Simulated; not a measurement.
We consider tetragonal perovskite BaTiO₃, described by r²SCAN+SOC (plane waves, PAW).

Numerical settings: plane-wave cutoff 560 eV, 8×8×8 k mesh, Fermi–Dirac smearing 0.01 eV, PAW data made under PBE.

Shape and atoms are relaxed at each volume.

Pressure at four volumes; x = ln(V/12.979 Å³). One pressure is withheld.

| V (Å³/atom) | x | P (GPa) |
|---|---|---|
| 12.460 | -0.0408 | ? |
| 12.719 | -0.0202 | 2.54 |
| 12.979 | 0.0000 | 0.01 |
| 13.498 | 0.0392 | -3.65 |

**Question.** Pass a parabola P(x) through the three rows shown, estimate the bulk modulus and its pressure derivative near zero pressure, and predict the withheld pressure.

**Answer.** Slopes between the rows: (0.01 − (2.54))/(0.0000 − (-0.0202)) = -125.25 and (-3.65 − (0.01))/(0.0392 − (0.0000)) = -93.37 GPa. Their difference over the span 0.0594 is c = 31.88/0.0594 = 536.7 GPa, so P(x) = 2.54 + (-125.25)(x − (-0.0202)) + 536.7 (x − (-0.0202))(x − (0.0000)). At the middle row B = −dP/dx = −[-125.25 + 536.7 × 0.0202] = 114.4 GPa, and B′ = dB/dP = 2c/B = 9.4. At x = -0.0408 the parabola gives 5.57 GPa; the run gives 5.61 GPa. The Birch–Murnaghan fit to the energies at all volumes has B0 = 113 GPa and B′ = 9.7.
